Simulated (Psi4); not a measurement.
**C2H5N (ethanimine): wB97M-V/6-311+G(d,p)**

Aim: the vertical electron affinity of C2H5N (ethanimine) at wB97M-V/6-311+G**, from 2 runs. 

The results are computed with Psi4 1.11.

1 further run of the same task is left out (set aside as unsound or not needed).

### 1 The structure to begin with

C2H5N: 8 atoms, total charge 0, spin state singlet. SMILES: `[H]/N=C\C`. Geometry: relaxed at PBE0-D4/def2-TZVP.

Bond lengths: C1–C2 1.493 Å, C2–N3 1.263 Å, C1–H4 1.094 Å, C1–H5 1.092 Å, C1–H6 1.094 Å, C2–H7 1.095 Å, N3–H8 1.023 Å. Angles: C1–C2–N3 127.9°, C1–C2–H7 115.5°, N3–C2–H7 116.6°, C2–C1–H4 110.3°, C2–C1–H5 111.6°, C2–C1–H6 110.3°, C2–N3–H8 110.6°, H4–C1–H5 109.0°, H4–C1–H6 106.6°, H5–C1–H6 108.9°.

### 2 A single-point energy at wB97M-V/6-311+G(d,p)

Input file input.dat:

```
memory 1600 mb

molecule mol {
  0 1
  C     -0.471200     0.591900    -0.316000
  C      0.663100    -0.171000     0.284300
  N      0.697800    -1.395000     0.593600
  H     -0.168400     1.032800    -1.270700
  H     -1.342300    -0.045400    -0.480200
  H     -0.756700     1.422800     0.336400
  H      1.571900     0.409700     0.476500
  H     -0.194200    -1.845700     0.376100
  units angstrom
  symmetry c1
  no_reorient
  no_com
}

set basis 6-311+G**
set puream true
set e_convergence 1e-09
set d_convergence 1e-08
set scf_type pk
set dft_radial_points 99
set dft_spherical_points 590

result = energy('wb97m-v')
print_variables()
```

Launch:

```
$ psi4 -i input.dat -o output.dat -n 1
```

output.dat:

```text
[...]
  Running in c1 symmetry.
[...]
  Nuclear repulsion =   71.159683989324563
[...]
  Multiplicity = 1
[...]
  Nalpha       = 12
  Nbeta        = 12
[...]
    Number of basis functions: 96
[...]
   @RKS iter   1:  -133.70746565246316   -4.71281e-01   6.91248e-03 ADIIS/DIIS
[...]
   @RKS iter  11:  -133.92157149191846   -2.68017e-11   7.57590e-09 DIIS
[...]
    Orbital Energies [Eh]
    ---------------------
    Doubly Occupied:
       1A    -14.491263     2A    -10.393635     3A    -10.353281
       4A     -1.037098     5A     -0.862562     6A     -0.708076
       7A     -0.575060     8A     -0.561160     9A     -0.541243
      10A     -0.487186    11A     -0.414873    12A     -0.368103
[...]
  @RKS Final Energy:  -133.92157149191846
   => Energetics <=
    Nuclear Repulsion Energy =             71.1596839893245630
    One-Electron Energy =                -320.0931578587572517
    Two-Electron Energy =                 128.5677474452030822
    DFT Exchange-Correlation Energy =     -13.6516980650720434
    Empirical Dispersion Energy =           0.0000000000000000
    VV10 Nonlocal Energy =                  0.0958529973832130
    Total Energy =                       -133.9215714919184563
[...]
 Multipole Moments:
 ------------------------------------------------------------------------------------
     Multipole            Electronic (a.u.)      Nuclear  (a.u.)        Total (a.u.)
 ------------------------------------------------------------------------------------
 L = 1.  Multiply by 2.5417464519 to convert [e a0] to [Debye]
 Dipole X            :        -10.3923518            9.7250976           -0.6672543
 Dipole Y            :         12.5620820          -11.8398901            0.7221919
 Dipole Z            :         -6.8503197            6.4309270           -0.4193927
 Magnitude           :                                                    1.0689620
[...]
```

It took 99 s on 1 thread of Intel Xeon 6975P-C (Granite Rapids), shared host; peak memory 0.96 GiB.

### 3 The doublet anion, same level

Input file c2h5n.xyz:

```xyz
8
C2H5N
C     -0.471200     0.591900    -0.316000
C      0.663100    -0.171000     0.284300
N      0.697800    -1.395000     0.593600
H     -0.168400     1.032800    -1.270700
H     -1.342300    -0.045400    -0.480200
H     -0.756700     1.422800     0.336400
H      1.571900     0.409700     0.476500
H     -0.194200    -1.845700     0.376100
```

Input file job.py:

```python
import psi4

psi4.set_memory(1600000000)
psi4.set_num_threads(1)
psi4.core.set_output_file('output.dat', False)

with open('c2h5n.xyz') as f:
    atoms = ''.join(f.readlines()[2:])
m = psi4.geometry('-1 2\n' + atoms + 'symmetry c1\nno_reorient\nno_com')

options = {'basis': '6-311+G**', 'reference': 'uks', 'puream': True, 'e_convergence': 1e-09, 'd_convergence': 1e-08, 'scf_type': 'pk', 'dft_radial_points': 99, 'dft_spherical_points': 590, 'maxiter': 100}
psi4.set_options(options)

energy_value, wavefunction = psi4.energy("wb97m-v", molecule=m, return_wfn=True)
print(f'total energy {energy_value:.8f} hartree = {energy_value * 27.211386:.5f} eV')
```

Launch:

```
$ python job.py
```

output.dat:

```text
[...]
  Running in c1 symmetry.
[...]
  Nuclear repulsion =   71.159683989324563
[...]
  Multiplicity = 2
[...]
  Nalpha       = 13
  Nbeta        = 12
[...]
    Number of basis functions: 96
[...]
   @UKS iter   1:  -133.38864818214887   -1.52463e-01   9.61357e-03 DIIS/ADIIS
[...]
   @UKS iter  28:  -133.84431845612886   -3.83693e-12   9.98516e-09 DIIS
[...]
   @S^2 Observed:                7.523183691E-01
[...]
    Orbital Energies [Eh]
    ---------------------
    Alpha Occupied:
       1A    -14.217657     2A    -10.148428     3A    -10.109786
       4A     -0.780330     5A     -0.643010     6A     -0.468130
       7A     -0.341141     8A     -0.336540     9A     -0.333029
      10A     -0.257599    11A     -0.187399    12A     -0.125311
      13A      0.078103
    Alpha Virtual:
      14A      0.182994    15A      0.201895    16A      0.214058
      17A      0.227298    18A      0.235304    19A      0.269284
      20A      0.282145    21A      0.309522    22A      0.335454
      23A      0.366745    24A      0.387872    25A      0.401988
[...]
  @UKS Final Energy:  -133.84431845612886
   => Energetics <=
    Nuclear Repulsion Energy =             71.1596839893245630
    One-Electron Energy =                -325.7721008815680648
    Two-Electron Energy =                 134.4318065251539167
    DFT Exchange-Correlation Energy =     -13.7617758689595888
    Empirical Dispersion Energy =           0.0000000000000000
    VV10 Nonlocal Energy =                  0.0980677799203129
    Total Energy =                       -133.8443184561288604
[...]
 Multipole Moments:
 ------------------------------------------------------------------------------------
     Multipole            Electronic (a.u.)      Nuclear  (a.u.)        Total (a.u.)
 ------------------------------------------------------------------------------------
 L = 1.  Multiply by 2.5417464519 to convert [e a0] to [Debye]
 Dipole X            :        -11.2415847            9.7250976           -1.5164871
 Dipole Y            :         13.1756957          -11.8398901            1.3358056
 Dipole Z            :         -7.3105926            6.4309270           -0.8796657
 Magnitude           :                                                    2.2040693
[...]
```

On the terminal:

```text
total energy -133.84431846 hartree = -3642.08941 eV
```

Wall time 4.5 min (1 thread of Intel Xeon 6975P-C (Granite Rapids), shared host); peak memory 0.96 GiB.

### 4 Outcome

Level: wB97M-V/6-311+G**.

| quantity | value |
| --- | --- |
| singlet C2H5N: total energy | -133.92157 Eh |
| singlet C2H5N: dipole moment | 2.72 D |
| singlet C2H5N: HOMO energy | -10.02 eV |
| singlet C2H5N: LUMO energy | 1.06 eV |
| singlet C2H5N: HOMO–LUMO gap | 11.07 eV |
| doublet anion: total energy | -133.84432 Eh |
| doublet anion: HOMO energy (highest over α and β) | 2.13 eV |
| doublet anion: LUMO energy (lowest over α and β) | 4.83 eV |
| doublet anion: ⟨S²⟩ | 0.752 |
| vertical electron affinity (to the doublet anion) | -2.102 eV |

The anion lies 2.10 eV (48 kcal/mol) above the neutral: the electron isn't bound at this level, and such a value depends on the basis. The HOMO (doublet anion) lies at positive energy, 2.13 eV; only total energies tell whether the electron is bound.
